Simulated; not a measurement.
# A relaxation, step by step

CH₃Cl₃ (SMILES ClCl.CCl), singlet, PBE0-D4/def2-TZVP. Settings:

```yaml
hamiltonian: {xc: pbe0, dispersion: d4}
relax: {f_tol: 0.005, max_steps: 200}
```

Start (the SMILES describes the start alone):

```xyz
7
angstrom
Cl 0.4134 -0.0746 -3.9313
Cl -0.4986 0.0537 -2.0372
C 0.1561 -0.0114 1.2520
Cl -1.4940 0.1758 0.5674
H 0.7315 0.9060 1.0350
H 0.6319 -0.8848 0.7722
H 0.0599 -0.1647 2.3420
```

| step | energy less the last (meV) | largest force component (eV/Å) |
| --- | --- | --- |
| 1 | 121.0 | 1.394 |
| 2 | 21.3 | 0.551 |
| 3 | 5.6 | 0.294 |
| 4 | 0.6 | 0.111 |
| 5 | 0.3 | 0.055 |
| 6 | 0.2 | 0.003 |
| 7 | 0.1 | 0.007 |
| 8 | 0.1 | 0.013 |
| 9 | 0.1 | 0.015 |
| 10 | 0.1 | 0.017 |
| 11 | 0.1 | 0.023 |
| 12 | 0.0 | 0.023 |
| 13 | 0.0 | 0.017 |
| 14 | 0.0 | 0.006 |
| 15 | 0.0 | 0.003 |
| 16 | 0.0 | 0.004 |

Step 7, positions (Å) and forces (eV/Å):

| atom | x | y | z | Fx | Fy | Fz |
| --- | --- | --- | --- | --- | --- | --- |
| Cl1 | 0.408 | -0.059 | -3.992 | 0.001 | 0.001 | 0.001 |
| Cl2 | -0.459 | 0.052 | -2.198 | -0.001 | 0.000 | -0.001 |
| C3 | 0.149 | -0.014 | 1.291 | 0.007 | -0.001 | 0.004 |
| Cl4 | -1.502 | 0.165 | 0.664 | -0.004 | 0.000 | -0.001 |
| H5 | 0.711 | 0.882 | 1.039 | -0.001 | -0.001 | -0.002 |
| H6 | 0.600 | -0.887 | 0.827 | -0.001 | 0.000 | 0.000 |
| H7 | 0.093 | -0.139 | 2.369 | -0.001 | 0.001 | -0.001 |

Step 8, positions (Å) and forces (eV/Å):

```csv
atom,x,y,z,Fx,Fy,Fz
Cl1,0.417,-0.049,-3.980,0.003,0.001,-0.005
Cl2,-0.461,0.056,-2.192,-0.003,-0.001,0.005
C3,0.148,-0.016,1.286,0.013,0.002,0.010
Cl4,-1.508,0.156,0.671,-0.006,0.002,-0.004
H5,0.711,0.873,1.012,-0.006,-0.008,0.001
H6,0.592,-0.900,0.835,-0.001,0.003,0.002
H7,0.101,-0.121,2.368,0.000,0.001,-0.010
```

Step 13, positions (Å) and forces (eV/Å):

```csv
atom,x,y,z,Fx,Fy,Fz
Cl1,0.418,-0.017,-3.983,0.001,0.001,-0.002
Cl2,-0.460,0.059,-2.192,-0.001,-0.001,0.002
C3,0.148,-0.021,1.287,0.013,-0.002,0.008
Cl4,-1.509,0.133,0.668,0.000,0.001,0.000
H5,0.717,0.847,0.964,-0.007,-0.012,0.004
H6,0.582,-0.932,0.882,-0.006,0.012,0.006
H7,0.103,-0.068,2.373,0.001,0.001,-0.017
```

Last step (16):

Cl1  (0.419, 0.001, -3.983)
Cl2  (-0.460, 0.059, -2.192)
C3  (0.148, -0.024, 1.287)
Cl4  (-1.510, 0.121, 0.668)
H5  (0.720, 0.832, 0.938)
H6  (0.576, -0.948, 0.908)
H7  (0.105, -0.039, 2.374)
(Å)

The run took about 35 s on 4 CPU threads of an Arm Neoverse V1 (shared host).
